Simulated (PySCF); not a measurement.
Azobenzene, C12H10N2.
SMILES with atom numbers: `[cH:1]1[cH:2][cH:3][c:4](/[N:5]=[N:6]/[c:7]2[cH:8][cH:9][cH:10][cH:11][cH:12]2)[cH:13][cH:14]1` (hydrogens: H15 on C1; H16 on C2; H17 on C3; H18 on C8; H19 on C9; H20 on C10; H21 on C11; H22 on C12; H23 on C13; H24 on C14)

Structure used (PBE0-D3(BJ)/def2-SVP), in Å, numbered top down from 1:
```xyz
24
C12H10N2 angstrom
C      4.506    0.109   -0.399
C      3.855   -0.210   -1.590
C      2.464   -0.275   -1.623
C      1.722   -0.022   -0.465
N      0.323   -0.113   -0.600
N     -0.331    0.112    0.435
C     -1.729    0.021    0.299
C     -2.385   -0.289   -0.902
C     -3.772   -0.353   -0.929
C     -4.514   -0.110    0.232
C     -3.863    0.198    1.425
C     -2.473    0.264    1.459
C      2.378    0.299    0.734
C      3.764    0.363    0.760
H      5.597    0.161   -0.370
H      4.433   -0.408   -2.496
H      1.921   -0.522   -2.537
H     -1.780   -0.474   -1.791
H     -4.286   -0.594   -1.863
H     -5.605   -0.162    0.202
H     -4.441    0.388    2.333
H     -1.930    0.504    2.376
H      1.773    0.492    1.621
H      4.280    0.612    1.690
```

The closed-shell ground state was solved at several levels (PySCF, density fitting, gas phase, non-relativistic). The dipole stays under 0.02 D at every level.

```tsv
level	basis functions	HOMO (eV)	LUMO (eV)	gap (eV)
B3LYP/pcJ-1	478	-6.43	-2.53	3.90
B3LYP/def2-SVPD	360	-6.43	-2.57	3.86
```

Question: Estimate the row for PBE0/pcSseg-1, a basis of 288 functions; the other rows only guide the guess.

Answer: HOMO -6.71 eV, LUMO -2.41 eV, gap 4.30 eV.

Question: Over all these levels, which gives the widest orbital gap and which the narrowest?

Answer: PBE0/pcSseg-1 (global hybrid, 25 % exact exchange) has the widest, 4.30 eV, and B3LYP/def2-SVPD (global hybrid, 20 % exact exchange) the narrowest, 3.86 eV. Functional and basis both differ between the two, so the spread mixes both effects.

One conformer stands for the species.

Wall time of the runs with 24 atoms in the input: PBE0/pcSseg-1 NMR shielding, 75 s; TDDFT B3LYP/def2-SVPD, 2 min; B3LYP/pcJ-1 indirect spin-spin coupling, 2.9 min. They ran on 2 threads of Intel Xeon. The times give a sense of scale, and aren't a controlled comparison. The hosts were shared with other jobs.
